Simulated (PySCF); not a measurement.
# C4H5P (SMILES P#CC1CC1) at M06-2X/6-31G(d) (density fitting, spherical functions)

Aim: the vertical ionisation energy of C4H5P at M06-2X/6-31G* (density fitting, spherical functions), from 2 runs. 

The results are computed with PySCF 2.14.0.

2 further runs of the same task are left out: 2 set aside as unsound or not needed.

## 1. The system as given

C4H5P: 10 atoms, total charge 0, spin state singlet. As SMILES, `P#CC1CC1`. The shape is that of a GFN2-xTB optimisation.

Bond lengths: P1–C2 1.554 Å, C2–C3 1.417 Å, C3–C4 1.512 Å, C3–C5 1.512 Å, C4–C5 1.491 Å, C3–H6 1.086 Å, C4–H7 1.080 Å, C4–H8 1.079 Å, C5–H9 1.079 Å, C5–H10 1.080 Å. Some angles: P1–C2–C3 178.4°, C2–C3–C4 119.4°, C2–C3–C5 119.3°, C4–C3–C5 59.1°, C3–C4–C5 60.5°, C3–C5–C4 60.4°, C2–C3–H6 114.5°, C4–C3–H6 116.8°, C5–C3–H6 116.8°, C3–C4–H7 117.4°.

## 2. The energy at M06-2X/6-31G(d) (density fitting, spherical functions)

File mol.xyz:

```xyz
10
C4H5P
P      0.693310    -1.741840     2.522910
C      0.031560    -0.890750     1.403170
C     -0.536670    -0.102220     0.372040
C     -0.017360    -0.243380    -1.040760
C      0.291820     0.991470    -0.264180
H     -1.599350     0.091220     0.486400
H      0.780370    -0.951480    -1.208640
H     -0.734640    -0.189090    -1.845640
H     -0.209200     1.911720    -0.523750
H      1.300160     1.124360     0.098440
```

File input.py:

```python
from pyscf import gto, dft
from pyscf import df

system = gto.M(
    atom='mol.xyz',
    charge=0,
    basis='6-31g*',
    max_memory=1860,
    verbose=4,
)

mf = dft.RKS(system, xc='m06-2x')
mf = mf.density_fit(auxbasis=df.aug_etb(system, beta=2.0))
mf.grids.level = 4
mf.conv_tol = 1e-10
mf.kernel()
if not mf.converged:
    mf = mf.newton().run(mf.mo_coeff, mf.mo_occ)

energy = mf.e_tot
print('E = %.10f Eh' % energy)
```

On the command line:

```
$ OMP_NUM_THREADS=1 python input.py
```

The program printed:

```text
PySCF version 2.14.0

[INPUT] num. atoms = 10
[INPUT] num. electrons = 44
[INPUT] charge = 0
[INPUT] spin (= nelec alpha-beta = 2S) = 0
[INPUT] symmetry False subgroup None
[INPUT] Mole.unit = angstrom
[INPUT] Symbol           X                Y                Z      unit          X                Y                Z       unit  Magmom
[INPUT]  1 P      0.693310000000  -1.741840000000   2.522910000000 AA    1.310166019422  -3.291600552812   4.767608936926 Bohr   0.0
[INPUT]  2 C      0.031560000000  -0.890750000000   1.403170000000 AA    0.059639756491  -1.683273545456   2.651607006206 Bohr   0.0
[INPUT]  3 C     -0.536670000000  -0.102220000000   0.372040000000 AA   -1.014159319270  -0.193167804453   0.703053707383 Bohr   0.0
[INPUT]  4 C     -0.017360000000  -0.243380000000  -1.040760000000 AA   -0.032805645522  -0.459921544197  -1.966751361402 Bohr   0.0
[INPUT]  5 C      0.291820000000   0.991470000000  -0.264180000000 AA    0.551459877671   1.873606760723  -0.499227847588 Bohr   0.0
[INPUT]  6 H     -1.599350000000   0.091220000000   0.486400000000 AA   -3.022333477323   0.172380817083   0.919162786988 Bohr   0.0
[INPUT]  7 H      0.780370000000  -0.951480000000  -1.208640000000 AA    1.474685575827  -1.798036613001  -2.283998583194 Bohr   0.0
[INPUT]  8 H     -0.734640000000  -0.189090000000  -1.845640000000 AA   -1.388268400150  -0.357328312894  -3.487754124542 Bohr   0.0
[INPUT]  9 H     -0.209200000000   1.911720000000  -0.523750000000 AA   -0.395330705259   3.612627226854  -0.989744057741 Bohr   0.0
[INPUT] 10 H      1.300160000000   1.124360000000   0.098440000000 AA    2.456946318115   2.124732465416   0.186024639702 Bohr   0.0

[... 75 lines left out ...]
converged SCF energy = -496.592305824223
E = -496.5923058242 Eh
```

Wall time 31 s (1 thread of Arm Neoverse V1, shared host); peak memory 0.43 GiB.

## 3. The doublet cation at the same level

File job.py:

```python
from pyscf import gto, dft
from pyscf import df

mol = gto.Mole()
mol.atom = '''
P        0.693310      -1.741840       2.522910
C        0.031560      -0.890750       1.403170
C       -0.536670      -0.102220       0.372040
C       -0.017360      -0.243380      -1.040760
C        0.291820       0.991470      -0.264180
H       -1.599350       0.091220       0.486400
H        0.780370      -0.951480      -1.208640
H       -0.734640      -0.189090      -1.845640
H       -0.209200       1.911720      -0.523750
H        1.300160       1.124360       0.098440
'''
mol.max_memory = 1860
mol.charge = 1
mol.basis = '6-31g*'
mol.spin = 1
mol.verbose = 3
mol.build()

ks = dft.UKS(mol, xc='m06-2x')
ks = ks.density_fit(auxbasis=df.aug_etb(mol, beta=2.0))
ks.conv_tol = 1e-10
ks.grids.level = 4
ks.kernel()
if not ks.converged:
    ks = ks.newton().run(ks.mo_coeff, ks.mo_occ)

energy = ks.e_tot
print(f'total energy: {energy:.8f} hartree')
```

On the command line:

```
$ OMP_NUM_THREADS=1 python job.py
```

The program printed:

```text
converged SCF energy = -496.260339776778  <S^2> = 0.7559235  2S+1 = 2.0059148
total energy: -496.26033978 hartree
```

Wall time 95 s (1 thread of Arm Neoverse V1, shared host); peak memory 0.48 GiB.

## 4. Summary of results

Level: M06-2X/6-31G* (density fitting, spherical functions).

```
                                          quantity          value
                       singlet C4H5P: total energy  -496.59231 Eh
                      singlet C4H5P: dipole moment         2.21 D
                        singlet C4H5P: HOMO energy       -7.80 eV
                        singlet C4H5P: LUMO energy        0.14 eV
                      singlet C4H5P: HOMO–LUMO gap        7.94 eV
                      doublet cation: total energy  -496.26034 Eh
doublet cation: HOMO energy (highest over α and β)      -14.54 eV
 doublet cation: LUMO energy (lowest over α and β)      -10.13 eV
                              doublet cation: ⟨S²⟩          0.756
vertical ionisation energy (to the doublet cation)       9.033 eV
```

The vertical ionisation energy comes to 9.03 eV (208 kcal/mol). −ε(HOMO) before ionisation, 7.80 eV, is 1.23 eV below this ionisation energy. Mulliken charges (singlet C4H5P) run from -0.34 on C4 to +0.21 on H6; they depend strongly on the basis. Mulliken charges (doublet cation) run from -0.33 on C4 to +0.48 on P1; they depend strongly on the basis.
